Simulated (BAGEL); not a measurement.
**SiH3 (silyl radical) at UHF/6-31G(d) (density fitting with cc-pvqz-jkfit, spherical functions)**

Aim: the energy change on altering one bond length of SiH3 (silyl radical) at UHF/6-31G* (density fitting with cc-pvqz-jkfit, spherical functions), from 2 runs. 

The results are computed with BAGEL 1.2.2.

8 further runs of the same task are left out: 8 set aside as unsound or not needed.

### 1 The molecule

SiH3: 4 atoms, total charge 0, spin state doublet. As SMILES, `[SiH3]`. Geometry: relaxed at PBE0-D4/def2-TZVP.

Bond lengths: Si1–H2 1.486 Å, Si1–H3 1.486 Å, Si1–H4 1.486 Å. Angles: H2–Si1–H3 111.2°, H2–Si1–H4 111.2°, H3–Si1–H4 111.2°.

### 2 The energy at UHF/6-31G(d) (density fitting with cc-pvqz-jkfit, spherical functions)

File input.json:

```json
{ "bagel" : [

{
  "title" : "molecule",
  "basis" : "6-31gs.json",
  "df_basis" : "cc-pvqz-jkfit",
  "angstrom" : true,
  "geometry" : [
    { "atom" : "Si", "xyz" : [       0.293780,      -0.026900,      -0.164030 ] },
    { "atom" : "H", "xyz" : [       0.559150,       0.665300,       1.123900 ] },
    { "atom" : "H", "xyz" : [      -0.224040,      -1.401650,       0.060130 ] },
    { "atom" : "H", "xyz" : [      -0.628890,       0.763250,      -1.019990 ] }
  ]
},

{ "title" : "uhf", "nopen" : 1 },

{ "title" : "print", "file" : "orbitals.molden", "orbitals" : true }

]}
```

The basis set 6-31G* is read from a file made from the Basis Set Exchange's data (not shown).

Launch:

```sh
$ BAGEL_NUM_THREADS=1 BAGEL input.json > input.out
```

Output:

```text
* using 1 threads per process

  ===============================================================
  ===============================================================

  *** Geometry ***

  { "atom" : "Si", "xyz" : [      0.555164,     -0.050834,     -0.309972 ] },
  { "atom" : "H", "xyz" : [      1.056640,      1.257235,      2.123863 ] },
  { "atom" : "H", "xyz" : [     -0.423374,     -2.648735,      0.113629 ] },
  { "atom" : "H", "xyz" : [     -1.188430,      1.442333,     -1.927502 ] },

  Number of auxiliary basis functions:      301

  Since a DF basis is specified, we compute 2- and 3-index integrals:
    o Being stored without compression. Storage requirement is 0.001 GB

  Number of basis functions:       24
  Number of electrons      :       17

    * METHOD: MOLECULE                             0.07

  *** Open-shell HF ***

  === Nuclear Repulsion ===
    15.6032960057

      * DIIS with orbital gradients will be used.

  === UHF iteration (6-31gs.json) ===
      0       -290.57990248          0.02763138           0.02
      1       -290.60204079          0.00823025           0.02
      2       -290.60440374          0.00302997           0.02
      3       -290.60490696          0.00063488           0.02
      4       -290.60494856          0.00013469           0.02
      5       -290.60495352          0.00003659           0.02
      6       -290.60495463          0.00001270           0.01
      7       -290.60495481          0.00000566           0.01
      8       -290.60495485          0.00000154           0.01
      9       -290.60495486          0.00000021           0.01
     10       -290.60495486          0.00000004           0.02
     11       -290.60495486          0.00000001           0.01
     12       -290.60495486          0.00000000           0.01
    * SCF iteration converged.

    * S^2 (UHF) is 0.7540

    * Permanent dipole moment:
           (   -0.067912,     0.006221,     0.037927) a.u.

    * METHOD: UHF                                  0.26

    * METHOD: PRINT                                0.00

  ===============================================================
```

Run time: 0.51 s. Hardware: 1 thread of Arm Neoverse V1, shared host.

### 3 The distorted shape

File calc.json:

```json
{ "bagel": [

{
  "title": "molecule",
  "basis": "6-31gs.json",
  "df_basis": "cc-pvqz-jkfit",
  "angstrom": "true",
  "geometry": [
    { "atom": "Si", "xyz": [    0.449142,    0.385566,   -0.231285 ] },
    { "atom": "H", "xyz": [    0.714512,    1.077766,    1.056645 ] },
    { "atom": "H", "xyz": [   -0.224040,   -1.401650,    0.060130 ] },
    { "atom": "H", "xyz": [   -0.473528,    1.175716,   -1.087245 ] }
  ]
},
{
  "title": "uhf",
  "charge": 0,
  "nopen": 1
},
{
  "title": "print",
  "file": "orbitals.molden",
  "orbitals": "true"
}

]}
```

The basis set 6-31G* is read from a file made from the Basis Set Exchange's data (not shown).

Launch:

```sh
$ BAGEL_NUM_THREADS=1 BAGEL calc.json > calc.out
```

Output:

```text
* using 1 threads per process

  ===============================================================
  ===============================================================

  *** Geometry ***

  { "atom" : "Si", "xyz" : [      0.848755,      0.728614,     -0.437065 ] },
  { "atom" : "H", "xyz" : [      1.350232,      2.036683,      1.996770 ] },
  { "atom" : "H", "xyz" : [     -0.423374,     -2.648735,      0.113629 ] },
  { "atom" : "H", "xyz" : [     -0.894838,      2.221781,     -2.054595 ] },

  Number of auxiliary basis functions:      301

  Since a DF basis is specified, we compute 2- and 3-index integrals:
    o Being stored without compression. Storage requirement is 0.001 GB

  Number of basis functions:       24
  Number of electrons      :       17

    * METHOD: MOLECULE                             0.05

  *** Open-shell HF ***

  === Nuclear Repulsion ===
    14.3949704851

      * DIIS with orbital gradients will be used.

  === UHF iteration (6-31gs.json) ===
      0       -290.53667746          0.02627894           0.01
      1       -290.55958144          0.00805326           0.02
      2       -290.56217692          0.00302294           0.02
      3       -290.56274556          0.00068155           0.02
      4       -290.56278936          0.00022076           0.02
      5       -290.56280064          0.00005678           0.02
      6       -290.56280519          0.00003344           0.02
      7       -290.56280802          0.00002648           0.02
      8       -290.56281079          0.00001975           0.01
      9       -290.56281218          0.00001186           0.02
     10       -290.56281250          0.00000199           0.02
     11       -290.56281250          0.00000079           0.02
     12       -290.56281250          0.00000029           0.02
     13       -290.56281250          0.00000010           0.02
     14       -290.56281250          0.00000006           0.02
     15       -290.56281250          0.00000003           0.02
     16       -290.56281250          0.00000002           0.02
     17       -290.56281250          0.00000001           0.01
     18       -290.56281250          0.00000001           0.01
    * SCF iteration converged.

    * S^2 (UHF) is 0.7532

    * Permanent dipole moment:
           (   -0.179304,    -0.346131,     0.083558) a.u.

    * METHOD: UHF                                  0.42

    * METHOD: PRINT                                0.00

  ===============================================================
```

It took 0.61 s on 1 thread of Arm Neoverse V1, shared host.

### 4 Results

Level: UHF/6-31G* (density fitting with cc-pvqz-jkfit, spherical functions).

| quantity | value |
| --- | --- |
| first shape: total energy | -290.60495 Eh |
| first shape: dipole moment | 0.20 D |
| first shape: ⟨S²⟩ | 0.754 |
| distorted shape: total energy | -290.56281 Eh |
| distorted shape: dipole moment | 1.01 D |
| distorted shape: ⟨S²⟩ | 0.753 |
| energy change with the Si1–H3 bond stretched from 1.486 to 1.932 Å | 1.147 eV |

What this shows: With the Si1–H3 bond stretched from 1.486 to 1.932 Å the energy rises by 1.15 eV (111 kJ/mol). The first shape isn't relaxed at this level, so the change isn't measured from a minimum.
